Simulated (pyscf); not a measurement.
Two of the elementary routes open to `[CH3][SnH3]` + `[H]` [doublet] in the gas phase (doublet surface):
A. `[CH4]` + `[SnH3]` [doublet] (C–Sn broken; C–H formed)
B. `[SnH4]` + `[CH3]` [doublet] (C–Sn broken; H–Sn formed)

Structures and frequencies: ωB97X-D3(BJ)/def2-SVP in PySCF.

Q: Rank the routes by free-energy barrier at 1200 K, lowest first, for ωB97M-D3(BJ)/def2-TZVP energies (ideal gas, 1 atm, RRHO with modes under 100 cm⁻¹ raised to 100, one conformer, R ln 2 for chiral ones without a mode under 150 cm⁻¹).

A: B (153.9 kJ/mol), A (184.7 kJ/mol)

Route B is the fastest of these, ahead of the next by 30.8 kJ/mol. The most stable products are those of A (ΔG = -171.4 kJ/mol), whose barrier is 30.8 kJ/mol higher: the kinetic and the thermodynamic product differ. At 298 K B is still the fastest. Only these two routes are compared: abstraction of a hydrogen atom to give H₂, which is easy from the weak Sn–H bonds, is left out, so B need not be the main reaction; each barrier is that of the saddle found, and lower ones may exist. Elements past Kr carry the def2 core potentials, without spin-orbit coupling.
